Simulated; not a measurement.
# bcc Mn (model structure)

All values below come from PBE (PAW).

Settings: plane-wave cutoff 500 eV, 26×26×26 k mesh, Fermi–Dirac smearing 0.1 eV, ferromagnetic start, spin-polarised with parallel moments, scalar-relativistic PAW data made under PBE.

Cell (relaxed at this level):

```cif
data_Mn2
_chemical_formula_sum 'Mn2'
_space_group_name_H-M_alt 'P 1'
_space_group_IT_number 1
_cell_length_a 2.79724
_cell_length_b 2.79724
_cell_length_c 2.79724
_cell_angle_alpha 90.000
_cell_angle_beta 90.000
_cell_angle_gamma 90.000
loop_
_space_group_symop_operation_xyz
  'x, y, z'
loop_
_atom_site_label
_atom_site_type_symbol
_atom_site_fract_x
_atom_site_fract_y
_atom_site_fract_z
_atom_site_occupancy
Mn1 Mn 0.00000 0.00000 0.00000 1
Mn2 Mn 0.50000 0.50000 0.50000 1
```

```json
{
  "band_gap": "none"
}
```

Note: the magnetic order was assumed, not searched for or taken from measurement; the moments ended far under their starting size, a low-moment state that need not be the lowest; the relaxation could raise the start's symmetry but not lower it, so the cell can be a saddle point.

The computed numbers hold no vibrational or temperature effects.

The result took around 2.4 core-minutes (rough).

A model structure was made by putting elements into a prototype or built by hand; it is no filed structure, need not be a known phase, and can be a saddle point held by its symmetry.
